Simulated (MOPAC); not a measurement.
# C2H5NO (Acetaldoxime): PM6-DH+

Aim: the adiabatic ionisation energy of C2H5NO (Acetaldoxime) at PM6-DH+, from 2 runs. 

Program for the calculation: MOPAC 23.2.5.

5 further runs of the same task are left out: 5 set aside as unsound or not needed.

## 1. Starting point

C2H5NO has 9 atoms, charge 0, and is taken as a singlet. As SMILES, `C/C=N/O`. All atoms were displaced at random from a relaxed shape. The run starts from this shape.

Bond lengths: C1–C2 1.477 Å, C2–N3 1.241 Å, N3–O4 1.374 Å, C1–H5 1.078 Å, C1–H6 1.107 Å, C1–H7 1.081 Å, C2–H8 1.100 Å, O4–H9 0.980 Å. Some angles: C1–C2–N3 121.2°, C2–N3–O4 117.4°, C1–C2–H8 117.5°, N3–C2–H8 121.3°, C2–C1–H5 110.0°, C2–C1–H6 109.9°, C2–C1–H7 109.7°, N3–O4–H9 105.8°, H5–C1–H6 108.6°, H5–C1–H7 109.5°.

## 2. A geometry optimisation at PM6-DH+

The input, input.mop:

```
CYCLES=300 SINGLET EF PRECISE MULLIK DISP GNORM=0.01 PM6-DH+ AUX(PRECISION=9) THREADS=1
Acetaldoxime, PM6-DH+

C     -1.005710     0.589108     0.676791
C     -0.181999    -0.214199    -0.248737
N      1.057939    -0.170050    -0.209355
O      1.746238    -0.928431    -1.125433
H     -1.595184    -0.060417     1.303034
H     -0.352232     1.204947     1.324433
H     -1.660919     1.237097     0.111907
H     -0.707461    -0.893224    -0.935950
H      2.695981    -0.762248    -0.949462
```

On the command line:

```bash
mopac input.mop
```

input.out:

```text
MOPAC v23.2.5
PM6-DH+ CALCULATION RESULTS
[...]
 *  GNORM      - EXIT WHEN GRADIENT NORM DROPS BELOW 0.010
[...]
           Empirical Formula: C2 H5 N O  =     9 atoms
      MOLECULAR POINT GROUP   :   Cs
[...]
 CYCLE:     1 TIME:   0.000 TIME LEFT:  2.00D  GRAD.:   164.809 HEAT: -1.983183
[...]
 CYCLE:    42 TIME:   0.008 TIME LEFT:  2.00D  GRAD.:     0.010 HEAT: -7.613849
[...]
     SCF FIELD WAS ACHIEVED
[...]
                              SUM =         -7.61385 KCAL/MOL = FINAL HEAT OF FORMATION
          TOTAL ENERGY            =       -782.63627 EV
          ELECTRONIC ENERGY       =      -2302.63657 EV
          CORE-CORE REPULSION     =       1520.00030 EV
          COSMO AREA              =         98.85 SQUARE ANGSTROMS
          COSMO VOLUME            =         79.59 CUBIC ANGSTROMS
          GRADIENT NORM           =          0.00974          =       0.00325 PER ATOM
          IONIZATION POTENTIAL    =         10.013000 EV
          HOMO LUMO ENERGIES (EV) =        -10.013  0.739
          NO. OF FILLED LEVELS    =         12
          MOLECULAR WEIGHT        =         59.0676         POINT GROUP:  Cs
[...]
                             CARTESIAN COORDINATES
   1    C       -1.011684043     0.586318665     0.680120389
   2    C       -0.187084626    -0.232213611    -0.257975978
   3    N        1.107907552    -0.132264336    -0.199233717
   4    O        1.738635253    -0.955092891    -1.134036201
   5    H       -1.633893666    -0.059060557     1.317495827
   6    H       -0.401384216     1.213818914     1.349693404
   7    H       -1.681623140     1.259494658     0.125218817
   8    H       -0.740931674    -0.880485907    -0.952538205
   9    H        2.720211968    -0.770427957    -0.968961132
           Empirical Formula: C2 H5 N O  =     9 atoms
      MOLECULAR POINT GROUP   :   Cs
[...]
              NET ATOMIC CHARGES AND DIPOLE CONTRIBUTIONS
  ATOM NO.   TYPE          CHARGE      No. of ELECS.   s-Pop       p-Pop
    1          C          -0.462243        4.4622     1.07975     3.38249
    2          C          -0.024843        4.0248     1.11650     2.90834
    3          N          -0.113763        5.1138     1.75812     3.35565
    4          O          -0.393025        6.3930     1.87632     4.51670
    5          H           0.169023        0.8310     0.83098
    6          H           0.177718        0.8223     0.82228
    7          H           0.169026        0.8310     0.83097
    8          H           0.156579        0.8434     0.84342
    9          H           0.321529        0.6785     0.67847
 DIPOLE           X         Y         Z       TOTAL
 POINT-CHG.    -1.010     0.760     0.881     1.540
 HYBRID        -0.137    -0.507    -0.555     0.764
 SUM           -1.147     0.253     0.326     1.219
[...]
 * JOB ENDED NORMALLY *
[...]
```

Run time: 0.14 s. Hardware: 1 thread of Arm Neoverse V2, shared host.

Steps, from the record of the run:

| step | energy from the first frame kept (eV) | largest force (eV/Å) |
| --- | --- | --- |
| 0 | 0.0000 | 5.3628 |
| 2 | -0.1962 | 1.0167 |
| 4 | -0.2301 | 0.5446 |
| 6 | -0.2379 | 0.2841 |
| 8 | -0.2413 | 0.1389 |
| 10 | -0.2432 | 0.0837 |
| 12 | -0.2438 | 0.0286 |
| 14 | -0.2439 | 0.0248 |
| 16 | -0.2441 | 0.0218 |
| 18 | -0.2441 | 0.0104 |
| 20 | -0.2442 | 0.0052 |
| 22 | -0.2442 | 0.0017 |
| 24 | -0.2442 | 0.0013 |
| 26 | -0.2442 | 0.0011 |
| 28 | -0.2442 | 0.0006 |
| 30 | -0.2442 | 0.0007 |
| 32 | -0.2442 | 0.0005 |
| 34 | -0.2442 | 0.0004 |
| 36 | -0.2442 | 0.0005 |
| 38 | -0.2442 | 0.0013 |
| 40 | -0.2442 | 0.0006 |
| 41 | -0.2442 | 0.0002 |

After the run. Bond lengths: C1–C2 1.493 Å, C2–N3 1.300 Å, N3–O4 1.396 Å, C1–H5 1.100 Å, C1–H6 1.102 Å, C1–H7 1.100 Å, C2–H8 1.100 Å, O4–H9 1.012 Å. Some angles: C1–C2–N3 118.7°, C2–N3–O4 112.0°, C1–C2–H8 116.2°, N3–C2–H8 125.1°, C2–C1–H5 110.8°, C2–C1–H6 112.8°, C2–C1–H7 110.8°, N3–O4–H9 102.8°, H5–C1–H6 107.2°, H5–C1–H7 107.9°.

## 3. The doublet cation: a geometry optimisation at PM6-DH+

The input, calc.mop:

```
PM6-DH+ DISP CHARGE=1 CYCLES=300 DOUBLET UHF GNORM=0.05 AUX(PRECISION=6) T=10M THREADS=1
C2H5NO

C -1.011684 1 0.586319 1 0.680120 1
C -0.187085 1 -0.232214 1 -0.257976 1
N 1.107908 1 -0.132264 1 -0.199234 1
O 1.738635 1 -0.955093 1 -1.134036 1
H -1.633894 1 -0.059061 1 1.317496 1
H -0.401384 1 1.213819 1 1.349693 1
H -1.681623 1 1.259495 1 0.125219 1
H -0.740932 1 -0.880486 1 -0.952538 1
H 2.720212 1 -0.770428 1 -0.968961 1
```

On the command line:

```bash
mopac calc.mop
```

calc.out, shortened:

```text
MOPAC v23.2.5
PM6-DH+ CALCULATION RESULTS
[...]
 *  GNORM      - EXIT WHEN GRADIENT NORM DROPS BELOW 0.050
[...]
           Empirical Formula: C2 H5 N O  =     9 atoms
      MOLECULAR POINT GROUP   :   Cs
[...]
 CYCLE:     1 TIME:   0.008 TIME LEFT: 10.00M  GRAD.:   154.735 HEAT:  214.5928
[...]
 CYCLE:    73 TIME:   0.008 TIME LEFT: 10.00M  GRAD.:     0.035 HEAT:  200.3121
[...]
     SCF FIELD WAS ACHIEVED
[...]
                              SUM =        200.31210 KCAL/MOL = FINAL HEAT OF FORMATION
          TOTAL ENERGY            =       -773.61898 EV
          ELECTRONIC ENERGY       =      -2291.07143 EV
          CORE-CORE REPULSION     =       1517.45246 EV
          COSMO AREA              =         99.06 SQUARE ANGSTROMS
          COSMO VOLUME            =         79.13 CUBIC ANGSTROMS
          GRADIENT NORM           =          0.03459          =       0.01153 PER ATOM
          IONIZATION POTENTIAL    =         17.065490 EV
          ALPHA SOMO LUMO (EV)    =        -17.065 -6.265
          BETA  SOMO LUMO (EV)    =        -17.072 -7.366
          NO. OF ALPHA ELECTRONS  =         12
          NO. OF BETA  ELECTRONS  =         11
          MOLECULAR WEIGHT        =         59.0676         POINT GROUP:  C1
[...]
                             CARTESIAN COORDINATES
[...]
              NET ATOMIC CHARGES AND DIPOLE CONTRIBUTIONS
  ATOM NO.   TYPE          CHARGE      No. of ELECS.   s-Pop       p-Pop
    1          C          -0.519637        4.5196     1.08833     3.43131
    2          C           0.167499        3.8325     1.14658     2.68592
    3          N           0.075831        4.9242     1.54469     3.37948
    4          O          -0.012678        6.0127     1.88115     4.13153
    5          H           0.239333        0.7607     0.76067
    6          H           0.223511        0.7765     0.77649
    7          H           0.234941        0.7651     0.76506
    8          H           0.231345        0.7687     0.76865
    9          H           0.359854        0.6401     0.64015
 DIPOLE           X         Y         Z       TOTAL
 POINT-CHG.    -0.499     0.697    -1.442     1.677
 HYBRID         0.459    -0.266    -0.489     0.722
 SUM           -0.040     0.430    -1.931     1.979
[...]
                    (S**2)  =    0.800301
[...]
 * JOB ENDED NORMALLY *
[...]
```

Wall time 0.22 s (1 thread of Arm Neoverse V2, shared host).

Step by step:

| step | energy from the first frame kept (eV) | largest force (eV/Å) |
| --- | --- | --- |
| 0 | 0.0000 | 4.4144 |
| 3 | -0.2959 | 0.9323 |
| 6 | -0.3098 | 0.1770 |
| 9 | -0.3145 | 0.0542 |
| 12 | -0.3153 | 0.0380 |
| 15 | -0.3169 | 0.0632 |
| 18 | -0.3188 | 0.0770 |
| 21 | -0.3352 | 0.2397 |
| 24 | -0.3916 | 0.5050 |
| 27 | -0.4491 | 0.5192 |
| 30 | -0.5182 | 0.7937 |
| 33 | -0.5918 | 0.5092 |
| 36 | -0.6086 | 0.2719 |
| 39 | -0.6157 | 0.0732 |
| 42 | -0.6177 | 0.0340 |
| 45 | -0.6180 | 0.0177 |
| 48 | -0.6181 | 0.0138 |
| 51 | -0.6181 | 0.0176 |
| 54 | -0.6187 | 0.0255 |
| 57 | -0.6191 | 0.0139 |
| 60 | -0.6192 | 0.0033 |
| 63 | -0.6193 | 0.0015 |
| 66 | -0.6188 | 0.0367 |
| 69 | -0.6193 | 0.0024 |
| 72 | -0.6193 | 0.0010 |

After the run. Bond lengths: C1–C2 1.474 Å, C2–N3 1.289 Å, N3–O4 1.292 Å, C1–H5 1.115 Å, C1–H6 1.108 Å, C1–H7 1.113 Å, C2–H8 1.124 Å, O4–H9 1.070 Å. Some angles: C1–C2–N3 120.3°, C2–N3–O4 138.5°, C1–C2–H8 117.5°, N3–C2–H8 122.2°, C2–C1–H5 111.2°, C2–C1–H6 115.8°, C2–C1–H7 111.9°, N3–O4–H9 108.1°, H5–C1–H6 105.7°, H5–C1–H7 105.1°.

## 4. What came out

Level: PM6-DH+.

| quantity | value |
| --- | --- |
| run 1, PM6-DH+: total energy at the end | -28.76135 Eh |
| run 1, PM6-DH+: dipole moment | 1.22 D |
| run 1, PM6-DH+: HOMO energy | -10.01 eV |
| run 1, PM6-DH+: LUMO energy | 0.74 eV |
| run 1, PM6-DH+: HOMO–LUMO gap | 10.75 eV |
| run 1, PM6-DH+: dispersion energy | -1.08 kJ/mol |
| run 1, PM6-DH+: heat of formation | -7.6 kcal/mol |
| doublet cation: total energy at the end | -28.42997 Eh |
| doublet cation: HOMO energy (over α and β) | -17.07 eV |
| doublet cation: LUMO energy (over α and β) | -7.37 eV |
| doublet cation: dispersion energy | -1.15 kJ/mol |
| doublet cation: heat of formation | 200.3 kcal/mol |
| doublet cation: ⟨S²⟩ | 0.800 |
| adiabatic ionisation energy (to the doublet cation, no zero-point term) | 9.017 eV |

What this shows: The adiabatic ionisation energy (to the doublet cation, no zero-point term) is 9.02 eV (208 kcal/mol). The optimisation (run 1, PM6-DH+) took 41 steps and changed the energy by -0.244 eV. The optimisation (doublet cation) took 72 steps and changed the energy by -0.619 eV.
